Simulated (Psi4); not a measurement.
# C4H8S2 (1,3-dithiane): B3LYP/6-31G(d) (spherical functions), part 2 of 2

Psi4 1.11. Earlier steps stand in the parts before.

### Step 3. The triplet: a single-point energy at UB3LYP/6-31G(d) (spherical functions)

The input, input.json:

```json
{
  "schema_name": "qcschema_input",
  "schema_version": 1,
  "molecule": {
    "schema_name": "qcschema_molecule",
    "schema_version": 2,
    "symbols": ["C", "C", "S", "C", "S", "C", "H", "H", "H", "H", "H", "H", "H", "H"],
    "geometry": [2.37512118, 0.0759292, -0.37195479, 0.78680637, 2.46662172, -0.32268963, -2.1286442, 2.24650642, -2.07790505, -3.51192372, -0.38550413, -0.43221816, -1.71226194, -3.26610815, -0.54435451, 1.13508289, -2.14415885, 0.95998087, 2.79981823, -0.436111, -2.32784023, 4.17527428, 0.47530391, 0.57487358, 0.35891568, 3.01381081, 1.62762111, 1.80992299, 4.0357747, -1.18763618, -3.8825746, 0.13332018, 1.53345606, -5.31772711, -0.77599714, -1.34557949, 2.39983879, -3.77417991, 0.98501974, 0.71233226, -1.66520776, 2.92926447],
    "molecular_charge": 0,
    "molecular_multiplicity": 3,
    "fix_symmetry": "c1"
  },
  "driver": "energy",
  "model": {
    "method": "b3lyp",
    "basis": "6-31G*"
  },
  "keywords": {
    "reference": "uks",
    "puream": true,
    "e_convergence": 1e-09,
    "d_convergence": 1e-08,
    "scf_type": "pk",
    "dft_radial_points": 99,
    "dft_spherical_points": 590,
    "maxiter": 100
  }
}
```

The run is started by

```bash
$ psi4 --qcschema input.json -n 1 --memory 2200MB
```

stdout:

```text
Psi4 1.11 release

   => Loading Basis Set <=

    Name: 6-31G*
    Role: ORBITAL
    Keyword: BASIS

         ---------------------------------------------------------
                                   SCF
                              UKS Reference
                        1 Threads,   2098 MiB Core
         ---------------------------------------------------------

  ==> Geometry <==

    Molecular point group: c1
    Full point group: C1

    Geometry (in Bohr), charge = 0, multiplicity = 3:

       Center              X                  Y                   Z               Mass
    ------------   -----------------  -----------------  -----------------  -----------------
         C            3.294244299159     0.337827254731     0.319928378650    12.000000000000
         C            1.705929489159     2.728519774731     0.369193538650    12.000000000000
         S           -1.209521080841     2.508404474731    -1.386021881350    31.972071174400
         C           -2.592800600841    -0.123606075269     0.259665008650    12.000000000000
         S           -0.793138820841    -3.004210095269     0.147528658650    31.972071174400
         C            2.054206009159    -1.882260795269     1.651864038650    12.000000000000
         H            3.718941349159    -0.174212945269    -1.635957061350     1.007825032230
         H            5.094397399159     0.737201964731     1.266756748650     1.007825032230
         H            1.278038799159     3.275708864731     2.319504278650     1.007825032230
         H            2.729046109159     4.297672754731    -0.495753011350     1.007825032230
         H           -2.963451480841     0.395218234731     2.225339228650     1.007825032230
         H           -4.398603990841    -0.514099085269    -0.653696321350     1.007825032230
         H            3.318961909159    -3.512281855269     1.676902908650     1.007825032230
         H            1.631455379159    -1.403309705269     3.621147638650     1.007825032230

  Running in c1 symmetry.

  Rotational constants: A =      0.11084  B =      0.07842  C =      0.05039 [cm^-1]
  Rotational constants: A =   3322.83858  B =   2351.05413  C =   1510.72217 [MHz]
  Nuclear repulsion =  379.740440818561353

  Charge       = 0
  Multiplicity = 3
  Electrons    = 64
  Nalpha       = 33
  Nbeta        = 31

  ==> Algorithm <==

  SCF Algorithm Type is PK.
  DIIS enabled.
  MOM disabled.
  Fractional occupation disabled.
  Guess Type is SAD.
  Energy threshold   = 1.00e-09
  Density threshold  = 1.00e-08
  Integral threshold = 1.00e-12

  ==> Primary Basis <==

  Basis Set: 6-31G*
    Blend: 6-31G*
    Number of shells: 56
    Number of basis functions: 108
    Number of Cartesian functions: 114
    Spherical Harmonics?: true
    Max angular momentum: 2

  ==> DFT Potential <==

   => LibXC <=

    Version 7.1.2

   => Composite Functional: B3LYP <=

    B3LYP Hyb-GGA Exchange-Correlation Functional

    Deriv               =              1
    GGA                 =           TRUE
    Meta                =          FALSE

    Exchange Hybrid     =           TRUE
    MP2 Hybrid          =          FALSE

   => Exchange Functionals <=

    0.0800   Slater exchange
    0.7200         Becke 88

   => Exact (HF) Exchange <=

    0.2000               HF

   => Correlation Functionals <=

    0.1900   Vosko, Wilk & Nusair (VWN5_RPA)
    0.8100   Lee, Yang & Parr

   => LibXC Density Thresholds  <==

    XC_HYB_GGA_XC_B3LYP:  1.00E-15

   => Molecular Quadrature <=

    Radial Scheme          =       TREUTLER
    Pruning Scheme         =           NONE
    Nuclear Scheme         =       TREUTLER

    Blocking Scheme        =         OCTREE
    BS radius alpha        =              1
    Pruning alpha          =              1
    Radial Points          =             99
    Spherical Points       =            590
    Total Points           =         752921
    Total Blocks           =           5261
    Max Points             =            256
    Max Functions          =            106
    Weights Tolerance      =       1.00E-15

  ==> Integral Setup <==

  Using in-core PK algorithm.
   Calculation information:
      Number of atoms:                  14
      Number of AO shells:              56
      Number of primitives:            146
      Number of atomic orbitals:       114
      Number of basis functions:       108

      Integral cutoff                 1.00e-12
      Number of threads:                 1

  Performing in-core PK
  Using 34650882 doubles for integral storage.
  We computed 1163605 shell quartets total.
  Whereas there are 1274406 unique shell quartets.

  ==> DiskJK: Disk-Based J/K Matrices <==

    J tasked:                  Yes
    K tasked:                  Yes
    wK tasked:                  No
    Memory [MiB]:             1037
    Schwarz Cutoff:          1E-12

  Cached 25.0% of DFT collocation blocks in 0.467 [GiB].

  Minimum eigenvalue in the overlap matrix is 5.7915574111E-03.
  Reciprocal condition number of the overlap matrix is 1.0121510548E-03.
    Using symmetric orthogonalization.

  ==> Pre-Iterations <==

  SCF Guess: Superposition of Atomic Densities via on-the-fly atomic UHF (no occupation information).

   -------------------------
    Irrep   Nso     Nmo
   -------------------------
     A        108     108
   -------------------------
    Total     108     108
   -------------------------

  ==> Iterations <==

                        Total Energy        Delta E     RMS |[F,P]|

   @UKS iter SAD:  -953.31609387655431   -9.53316e+02   0.00000e+00
   @UKS iter   1:  -953.06138935826175    2.54705e-01   7.58923e-03 ADIIS/DIIS
   @UKS iter   2:  -952.69905309962223    3.62336e-01   1.05325e-02 ADIIS/DIIS
   @UKS iter   3:  -953.42008145318414   -7.21028e-01   1.15583e-03 ADIIS/DIIS
   @UKS iter   4:  -953.42859051594439   -8.50906e-03   4.51053e-04 ADIIS/DIIS
   @UKS iter   5:  -953.42969890601046   -1.10839e-03   2.35176e-04 ADIIS/DIIS
   @UKS iter   6:  -953.43006940489715   -3.70499e-04   4.03027e-05 DIIS
   @UKS iter   7:  -953.43008218781893   -1.27829e-05   1.34495e-05 DIIS
   @UKS iter   8:  -953.43008474444787   -2.55663e-06   7.06701e-06 DIIS
   @UKS iter   9:  -953.43008420240653    5.42041e-07   1.15856e-05 DIIS
   @UKS iter  10:  -953.43008546403905   -1.26163e-06   2.05926e-06 DIIS
   @UKS iter  11:  -953.43008551678986   -5.27508e-08   7.83533e-07 DIIS
   @UKS iter  12:  -953.43008552470883   -7.91897e-09   1.63416e-07 DIIS
   @UKS iter  13:  -953.43008552510969   -4.00860e-10   5.91827e-08 DIIS
   @UKS iter  14:  -953.43008552514823   -3.85398e-11   1.64748e-08 DIIS
   @UKS iter  15:  -953.43008552515084   -2.61480e-12   1.23557e-08 DIIS
   @UKS iter  16:  -953.43008552515244   -1.59162e-12   5.45030e-09 DIIS
  Energy and wave function converged.

  ==> Post-Iterations <==

   Electrons on quadrature grid:
      Nalpha   =   32.9999971553 ; deviation = -2.845e-06
      Nbeta    =   30.9999973467 ; deviation = -2.653e-06
      Ntotal   =   63.9999945020 ; deviation = -5.498e-06

   @Spin Contamination Metric:   5.888772159E-03
   @S^2 Expected:                2.000000000E+00
   @S^2 Observed:                2.005888772E+00
   @S   Expected:                1.000000000E+00
   @S   Observed:                1.000000000E+00

    Orbital Energies [Eh]
    ---------------------

    Alpha Occupied:

       1A    -88.885928     2A    -88.885922     3A    -10.211608
       4A    -10.211580     5A    -10.201890     6A    -10.195241
       7A     -7.958297     8A     -7.958286     9A     -5.922262
      10A     -5.922236    11A     -5.918905    12A     -5.918890
      13A     -5.916170    14A     -5.916165    15A     -0.865092
      16A     -0.787163    17A     -0.781112    18A     -0.647107
      19A     -0.643998    20A     -0.571454    21A     -0.490404
      22A     -0.465901    23A     -0.445334    24A     -0.441851
      25A     -0.420708    26A     -0.393646    27A     -0.383035
      28A     -0.368568    29A     -0.324185    30A     -0.320999
      31A     -0.262754    32A     -0.257561    33A     -0.040919

    Alpha Virtual:

      34A      0.037009    35A      0.070447    36A      0.077259
      37A      0.087047    38A      0.103131    39A      0.129963
      40A      0.143555    41A      0.144417    42A      0.154466
      43A      0.165914    44A      0.171196    45A      0.211489
      46A      0.234558    47A      0.330243    48A      0.340596
      49A      0.361308    50A      0.373667    51A      0.381257
      52A      0.393486    53A      0.413618    54A      0.443723
      55A      0.451003    56A      0.501621    57A      0.517990
      58A      0.529629    59A      0.591231    60A      0.597999
      61A      0.623477    62A      0.652533    63A      0.660574
      64A      0.680658    65A      0.720446    66A      0.803625
      67A      0.829144    68A      0.844599    69A      0.855792
      70A      0.860255    71A      0.864655    72A      0.869200
      73A      0.889691    74A      0.895640    75A      0.911469
      76A      0.933993    77A      0.947465    78A      0.967793
      79A      0.976215    80A      1.009910    81A      1.029452
      82A      1.041192    83A      1.074787    84A      1.097526
      85A      1.185147    86A      1.334028    87A      1.491799
      88A      1.518592    89A      1.536388    90A      1.662874
      91A      1.687951    92A      1.774585    93A      1.781408
      94A      1.891715    95A      1.908678    96A      1.950062
      97A      2.018368    98A      2.126105    99A      2.152008
     100A      2.153481   101A      2.230816   102A      2.245750
     103A      2.271015   104A      2.321665   105A      2.345035
     106A      2.391350   107A      2.561317   108A      2.669850

    Beta Occupied:

       1A    -88.881752     2A    -88.881747     3A    -10.210571
       4A    -10.210542     5A    -10.200883     6A    -10.187579
       7A     -7.954144     8A     -7.954137     9A     -5.915507
      10A     -5.915504    11A     -5.913372    12A     -5.913335
      13A     -5.910051    14A     -5.910044    15A     -0.852228
      16A     -0.771183    17A     -0.769182    18A     -0.634278
      19A     -0.631456    20A     -0.562465    21A     -0.486221
      22A     -0.458304    23A     -0.439604    24A     -0.431324
      25A     -0.406779    26A     -0.376038    27A     -0.367214
      28A     -0.364807    29A     -0.312895    30A     -0.305541
      31A     -0.223338

    Beta Virtual:

      32A     -0.164927    33A      0.036568    34A      0.058800
      35A      0.077596    36A      0.085611    37A      0.104884
      38A      0.107983    39A      0.132668    40A      0.146447
      41A      0.150234    42A      0.157833    43A      0.169378
      44A      0.176523    45A      0.215916    46A      0.240681
      47A      0.343044    48A      0.355805    49A      0.372648
      50A      0.390248    51A      0.395429    52A      0.408417
      53A      0.425502    54A      0.456547    55A      0.462675
      56A      0.509891    57A      0.529880    58A      0.544458
      59A      0.597363    60A      0.605468    61A      0.633635
      62A      0.667270    63A      0.670795    64A      0.685998
      65A      0.730963    66A      0.811988    67A      0.840467
      68A      0.850186    69A      0.862001    70A      0.866995
      71A      0.879549    72A      0.891798    73A      0.903517
      74A      0.905096    75A      0.922739    76A      0.938488
      77A      0.964026    78A      0.978353    79A      1.001153
      80A      1.024379    81A      1.035680    82A      1.055979
      83A      1.091357    84A      1.103988    85A      1.192455
      86A      1.340868    87A      1.495995    88A      1.521760
      89A      1.540216    90A      1.666924    91A      1.692531
      92A      1.788808    93A      1.791518    94A      1.894716
      95A      1.912366    96A      1.952584    97A      2.022245
      98A      2.130592    99A      2.157661   100A      2.163894
     101A      2.237077   102A      2.251268   103A      2.286016
     104A      2.323808   105A      2.348262   106A      2.393387
     107A      2.565006   108A      2.673067

    Final Occupation by Irrep:
              A
    DOCC [    31 ]
    SOCC [     2 ]
    NA   [    33 ]
    NB   [    31 ]

  @UKS Final Energy:  -953.43008552515244

   => Energetics <=

    Nuclear Repulsion Energy =            379.7404408185613534
    One-Electron Energy =               -2065.1892544854035805
    Two-Electron Energy =                 793.4949663453782023
    DFT Exchange-Correlation Energy =     -61.4762382036884105
    Empirical Dispersion Energy =           0.0000000000000000
    VV10 Nonlocal Energy =                  0.0000000000000000
    Total Energy =                       -953.4300855251524354

  UHF NO Occupations:
  HONO-2 :   31  A 1.9989678
  HONO-1 :   32  A 1.0000000
  HONO-0 :   33  A 1.0000000
  LUNO+0 :   34  A 0.0010322
  LUNO+1 :   35  A 0.0008362
  LUNO+2 :   36  A 0.0004674
  LUNO+3 :   37  A 0.0002503

Computation Completed

Properties will be evaluated at   0.000000,   0.000000,   0.000000 [a0]

Properties computed using the SCF density matrix

 Multipole Moments:

 ------------------------------------------------------------------------------------
     Multipole            Electronic (a.u.)      Nuclear  (a.u.)        Total (a.u.)
 ------------------------------------------------------------------------------------

 L = 1.  Multiply by 2.5417464519 to convert [e a0] to [Debye]
 Dipole X            :         -4.4902403            5.1357022            0.6454620
 Dipole Y            :         -1.2528391            1.5318893            0.2790502
 Dipole Z            :         -3.2844258            4.1122586            0.8278328
 Magnitude           :                                                    1.0861848

 ------------------------------------------------------------------------------------

	total time  =         56 seconds =       0.93 minutes

    Psi4 run time: 0:00:55.59
```

The result, in JSON:

```text
{
 "driver": "energy",
 "model": {
  "method": "b3lyp",
  "basis": "6-31G*"
 },
 "success": true,
 "return_result": -953.4300855251524,
 "properties": {
  "calcinfo_nbasis": 108,
  "calcinfo_nmo": 108,
  "calcinfo_nalpha": 33,
  "calcinfo_nbeta": 31,
  "calcinfo_natom": 14,
  "nuclear_repulsion_energy": 379.74044081856135,
  "return_energy": -953.4300855251524,
  "scf_one_electron_energy": -2065.1892544854036,
  "scf_two_electron_energy": 793.4949663453782,
  "scf_xc_energy": -61.47623820368841,
  "scf_dipole_moment": [0.6454619578908307, 0.27905016929526805, 0.8278328409397657],
  "scf_total_energy": -953.4300855251524,
  "scf_iterations": 16
 }
}
```

It took 57 s on 1 thread of Intel Xeon Platinum 8559C (Emerald Rapids), shared host; peak memory 1 GiB.

### Step 4. Summary of results

What follows sums up all 2 parts.

At B3LYP/6-31G* (spherical functions):

```
                                        quantity          value
                           singlet: total energy  -953.61124 Eh
                          singlet: dipole moment         2.27 D
                            singlet: HOMO energy       -5.87 eV
                            singlet: LUMO energy        0.60 eV
                          singlet: HOMO–LUMO gap        6.46 eV
               singlet: largest force on an atom     0.891 eV/Å
                           triplet: total energy  -953.43009 Eh
                          triplet: dipole moment         2.76 D
     triplet: HOMO energy (highest over α and β)       -1.11 eV
                                   triplet: ⟨S²⟩          2.006
vertical energy of the triplet above the singlet       4.930 eV
```

What this shows: At this shape the triplet lies 4.93 eV (114 kcal/mol) above the singlet. The largest force (singlet) is 0.89 eV/Å: the shape isn't a stationary point for this species at this level.
